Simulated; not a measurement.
Input file:

```yaml
crystal:
  periodic: [false, false, false]
  atoms:
    - {symbol: Mo, position_ang: [-0.000004, 0.000000, 0.292534]}
    - {symbol: C, position_ang: [0.001728, 0.000000, -1.790499]}
    - {symbol: H, position_ang: [-1.034283, -0.000008, -2.153958]}
    - {symbol: H, position_ang: [0.507051, 0.893370, -2.177478]}
    - {symbol: H, position_ang: [0.507064, -0.893362, -2.177478]}
basis:
  gaussian: {orbitals: def2-SVP}
total_charge: 1
magnetization: {spin_polarized: true, initial_magnetization: 0}
correlation: {method: ccsdt_q, electrons: outside_noble_gas}
```

```sh
$ dft run in.yaml --threads 2 --pin off --events-out ev --progress --plain --max-ram 24576MiB --backend cuda --devices 0, --max-vram 18GiB
```

Q: Roughly how long does this take on 2 threads of AMD EPYC 7R13 with a shared H100 80 GB, shared host, and how much host memory?

A: 62 s wall and 0.93 GiB.

```
1131 factors; integrals over basis functions are off by at most 2.5e-7 eV
mean field evaluation 1: about -2894.0597 eV, gradient 3.5e1 eV
mean field evaluation 2: about -2894.1507 eV, gradient 3.5e1 eV
mean field evaluation 4: about -2900.8024 eV, gradient 3.6e0 eV
mean field evaluation 8: about -2902.2694 eV, gradient 2.2e0 eV
mean field evaluation 16: about -2904.0777 eV, gradient 1.3e-1 eV
mean field evaluation 32: about -2905.3834 eV, gradient 5.3e0 eV
mean field evaluation 64: about -2905.5771 eV, gradient 1.5e-2 eV
mean field evaluation 96: about -2905.5788 eV, gradient 1.4e-3 eV
mean field evaluation 128: about -2903.7139 eV, gradient 2.4e-6 eV
mean field evaluation 160: about -2903.4371 eV, gradient 4.5e0 eV
...
cycle  50  -8.87600862 eV  change    7.9e-8 eV  update   2.3e-7
cycle   1  -8.87600447 eV  update   1.2e-6
cycle   2  -8.87600137 eV  change    3.1e-6 eV  update   1.1e-6
cycle   3  -8.87599456 eV  change    6.8e-6 eV  update   9.3e-7
cycle   4  -8.87598845 eV  change    6.1e-6 eV  update   7.1e-7
cycle   5  -8.87598330 eV  change    5.1e-6 eV  update   5.1e-7
cycle   6  -8.87598188 eV  change    1.4e-6 eV  update   3.0e-7
cycle   7  -8.87598125 eV  change    6.3e-7 eV  update   1.9e-7
cycle   8  -8.87598057 eV  change    6.8e-7 eV  update   1.4e-7
cycle   9  -8.87598036 eV  change    2.1e-7 eV  update   8.3e-8
perturbative correction 0.12636478 eV, 0.0046438199 hartree
WARN: the results are in doubt because among natural orbitals the method converges to other amplitudes
Total energy: -2914.32861275 eV, -107.0996011159 hartree
In doubt: among natural orbitals the method converges to other amplitudes
```
